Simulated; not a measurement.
# Ru: stress in a strained cell

Aim: deform Ru (equal xy, yz and zx engineering shear strains of +3 %) and compute stress, forces and field gradients with LAPW, PAW and all-electron datasets made for the crystal.

Program: an electronic-structure code. Level of theory: DFT PBE, scalar-relativistic. These are calculated values, not measurements.

1 further run of the same task is left out (set aside as unsound or not needed).

**1. The system as given**

It takes space group Fm-3m (No. 225, cubic). Conventional cell: a = 3.811 Å, b = 3.811 Å, c = 3.811 Å, α = 90.00°, β = 90.00°, γ = 90.00°. Ru (site symmetry m-3m) has 12 Ru at 2.69 Å as nearest neighbours.

Coordinates:

```cif
data_structure
_symmetry_space_group_name_H-M 'P 1'
_symmetry_Int_Tables_number 1
_cell_length_a 2.6947
_cell_length_b 2.6947
_cell_length_c 2.6947
_cell_angle_alpha 60.000
_cell_angle_beta 60.000
_cell_angle_gamma 60.000
_cell_volume 13.84
loop_
_atom_site_label
_atom_site_type_symbol
_atom_site_fract_x
_atom_site_fract_y
_atom_site_fract_z
_atom_site_occupancy
Ru1 Ru 0.00000 0.00000 0.00000 1
```

**2. The deformed structure**

Space group Fm-3m before, R-3m after.

**3. Full-potential LAPW**

input.yaml

```yaml
crystal:
  lattice:
    - [0.0571621693, 1.9339867287, 1.9339867287]
    - [1.9339867287, 0.0571621693, 1.9339867287]
    - [1.9339867287, 1.9339867287, 0.0571621693]
  atoms:
    - { symbol: Ru, position: [0.0, 0.0, 0.0] }
kpoints:
  mp_grid: { grid: [16, 16, 16] }
scf:
  occupations: { method: fermi_dirac, width: 0.05 }
hamiltonian:
  xc: pbe
  pseudopotentials: { kind: all_electron, lapw: { basis_error: 0.00025 } }
output:
  forces: true
  stress: true
  eigenvalues: true
```

Log, shortened:

```text
LAPW: plane waves up to 9.183 Å⁻¹, error target 2.5e-4 eV per atom; small_component_spin mean_spin; Ru in spheres of 1.327 Å, 32 of its electrons in bands, Dirac shells []
[...]
Pseudopotentials: kind: all_electron
Pseudopotential: Ru, LAPW, valence charge 32, Koelling and Harmon's equation, gaussian nucleus
Functional definition: PBE
[...]
Crystal: 1 atoms, lattice volume = 13.826 Å³
Basis set: ecut = 321.25192744175075 eV, 169 PW (Γ), exchange–correlation at level 2
Bands: 20, of which v1, the nominal top of the filled ones, is band 16 counted from 1 (15 counted from 0)
Symmetry: 12 space group operations
Space group: R-3m (ITA 166), of the structure as read, at distance tolerance 2.4e-5 Å
k-points: 417 of 4096
[...]
SCF iter   1: F=—  HF=-123295.647022 eV  |F-HF|=—  |Δ(HF+E_count)|=         —  Δρ=4.89e-2  dr2=1.71e-1  ethr=5.31e-4  ⟨swp⟩=2.7  Hψ=51453  notcnv=0
[...]
the basis was enlarged: its passes take 160.0 KiB over the memory plan, 1 of 1 planned eigensolver slots
[...]
SCF iter   6: F=-123295.046635 eV  HF=-123295.046635 eV  |F-HF|=2.03e-8  |Δ(HF+E_count)|=   5.09e-7  Δρ=1.37e-5  dr2=2.06e-8  ethr=5.01e-9  ⟨swp⟩=2.0  Hψ=23921  notcnv=0
[...]
SCF converged after 6 iterations
Free energy (F): -123295.046635 eV
[...]
E sigma→0 (E₀):  -123295.041908 eV
Entropy (-TS):   -0.009454 eV (-9.454 meV/atom)
Fermi energy:    25.157245 eV
[...]
--- Forces (eV/Å), atoms counted from 1 ---
  atom   1  Ru    -0.00000000    -0.00000000     0.00000000
[...]
--- Stress (GPa, compression-positive) ---
        0.952624      -7.327941      -7.327941
       -7.327941       0.952624      -7.327941
       -7.327941      -7.327941       0.952624
  P = ⅓ Tr σ = 0.9526 GPa (9.526 kbar)
--- Band table (eV; the first three rows and the last of 417) ---
  k-point 0: bands = ["-418.4841", "-418.4841", "-418.4728", "-244.5475", "-244.5475", "-244.5393", "-244.5320", "-244.5320", "-47.8667", "-17.3218", "-17.2408", "-17.2408", "17.3284", "22.1911", "22.7882", "22.7882", "25.0314", "25.0314", "39.9631", "44.6713"]
[...]
```

Wall time 44 s (1 thread, shared host).

This run gives: pressure 0.95 GPa; no gap.

**4. Frozen-core PAW**

input.yaml, as its differences from that of step 3:

```diff
@@ -13,3 +13,3 @@
   xc: pbe
-  pseudopotentials: { kind: all_electron, lapw: { basis_error: 0.00025 } }
+  pseudopotentials: { kind: paw }
 output:
@@ -18 +18,2 @@
   eigenvalues: true
+  efg: { contact_densities: true }
```

Log, shortened:

```text
Ru: output.efg is read without spin–orbit coupling, which moves field gradients at and beside such atoms by some per cent and up to a factor of two; PAW files take it under magnetization.noncollinear and magnetization.spin_orbit
[...]
Pseudopotentials: kind: paw
Pseudopotential: Ru, paw, valence charge 16, recommended cutoff 420 eV (normal)
Functional definition: PBE
[...]
Crystal: 1 atoms, lattice volume = 13.826 Å³
Basis set: ecut = 420 eV, 271 PW (Γ), exchange–correlation on 40×40×40 points (8 copies of the dense FFT grid, shifted against one another)
Bands: 12, of which v1, the nominal top of the filled ones, is band 8 counted from 1 (7 counted from 0)
Symmetry: 12 space group operations
Space group: R-3m (ITA 166), of the structure as read, at distance tolerance 2.4e-5 Å
k-points: 417 of 4096
[...]
SCF converged after 7 iterations
Free energy (F): -5878.550516 eV
[...]
E sigma→0 (E₀):  -5878.545794 eV
Entropy (-TS):   -0.009444 eV (-9.444 meV/atom)
Fermi energy:    22.956002 eV
[...]
--- Forces (eV/Å), atoms counted from 1 ---
  atom   1  Ru     0.00000000    -0.00000000     0.00000000
[...]
--- Stress (GPa, compression-positive) ---
        1.007992      -7.332671      -7.332671
       -7.332671       1.007992      -7.332671
       -7.332671      -7.332671       1.007992
  P = ⅓ Tr σ = 1.0080 GPa (10.080 kbar)
--- PAW observables at the nuclei: V_zz in 10²¹ V/m², potentials from the cell's mean, atoms counted from 1 ---
  atom   1  Ru V_zz =    +1.252340   η = 0.0000   by run symmetry: allowed
            electrostatic potential = -6804.955088 V   contact ρ = 719497.487855 e/Å³
--- Band table (eV; the first three rows and the last of 417) ---
  k-point 0: bands = ["-50.0702", "-19.5262", "-19.4454", "-19.4454", "15.1288", "19.9886", "20.5852", "20.5852", "22.8285", "22.8285", "37.7673", "42.4782"]
[...]
```

Wall time 4.9 s (1 thread, shared host).

Read from it: pressure 1.01 GPa; no gap; Vzz Ru 1.25 (η = 0.00) (10²¹ V/m²).

**5. All-electron PAW on datasets made for the crystal**

input.yaml, as its differences from that of step 4:

```diff
@@ -13,3 +13,3 @@
   xc: pbe
-  pseudopotentials: { kind: paw }
+  pseudopotentials: { kind: all_electron, datasets: crystal }
 output:
```

Log, shortened:

```text
[...]
Ru: output.efg is read without spin–orbit coupling, which moves field gradients at and beside such atoms by some per cent and up to a factor of two; PAW files take it under magnetization.noncollinear and magnetization.spin_orbit
[...]
Pseudopotentials: kind: all_electron
Pseudopotential: Ru, paw, valence charge 16, recommended cutoff 320 eV (normal), Koelling and Harmon's equation, gaussian nucleus
Functional definition: PBE
[...]
Crystal: 1 atoms, lattice volume = 13.826 Å³
Basis set: ecut = 320 eV, 169 PW (Γ), exchange–correlation on 32×32×32 points (8 copies of the dense FFT grid, shifted against one another)
Bands: 8, of which v1, the nominal top of the filled ones, is band 4 counted from 1 (3 counted from 0)
Symmetry: 12 space group operations
Space group: R-3m (ITA 166), of the structure as read, at distance tolerance 2.4e-5 Å
k-points: 417 of 4096
[...]
Fermi energy:    25.157208 eV
[...]
  The terms above E_closure are by the made datasets' own strengths, without shells solved beside the bands.
--- Forces (eV/Å), atoms counted from 1 ---
  atom   1  Ru     0.00000000     0.00000000    -0.00000000
[...]
--- Stress (GPa, compression-positive) ---
        0.953337      -7.329395      -7.329395
       -7.329395       0.953337      -7.329395
       -7.329395      -7.329395       0.953337
  P = ⅓ Tr σ = 0.9533 GPa (9.533 kbar)
  It holds what live shells' own plane waves past their cutoff add
--- PAW observables at the nuclei: V_zz in 10²¹ V/m², potentials from the cell's mean, atoms counted from 1 ---
  atom   1  Ru V_zz =    +1.368051   η = 0.0000   by run symmetry: allowed
            electrostatic potential = -6805.128942 V   contact ρ = 719532.691597 e/Å³
--- Band table (eV; the first three rows and the last of 417) ---
  k-point 0: bands = ["17.3284", "22.1911", "22.7883", "22.7883", "25.0314", "25.0314", "39.9631"]
[...]
```

Wall time 14 s (1 thread, shared host).

Read from it: pressure 0.95 GPa; no gap; Vzz Ru 1.37 (η = 0.00) (10²¹ V/m²).

**6. Side by side**

Stress (GPa, compression positive):

| method | xx | yy | zz | yz | xz | xy |
| --- | --- | --- | --- | --- | --- | --- |
| LAPW | 0.95 | 0.95 | 0.95 | -7.33 | -7.33 | -7.33 |
| PAW | 1.01 | 1.01 | 1.01 | -7.33 | -7.33 | -7.33 |
| crystal datasets | 0.95 | 0.95 | 0.95 | -7.33 | -7.33 | -7.33 |

| method | pressure (GPa) | Vzz Ru (10²¹ V/m²) | SCF cycles, all passes | time |
| --- | --- | --- | --- | --- |
| LAPW | 0.95 | – | 6 | 44 s |
| PAW | 1.01 | 1.25 | 7 | 4.9 s |
| crystal datasets | 0.95 | 1.37 | 7 | 14 s |

**7. What came out**

| quantity | value |
| --- | --- |
| pressure | LAPW 0.95, PAW 1.01, crystal datasets 0.95 GPa |
| largest shear or deviatoric stress (LAPW) | 7.33 GPa |

What this shows: The largest part of the stress beyond the pressure is 7.33 GPa in size. No run of the undeformed cell stands beside it, so the pressure holds what the given cell had before the change. PAW: stress within 0.06 GPa of LAPW. Crystal datasets: stress within 0.01 GPa of LAPW.
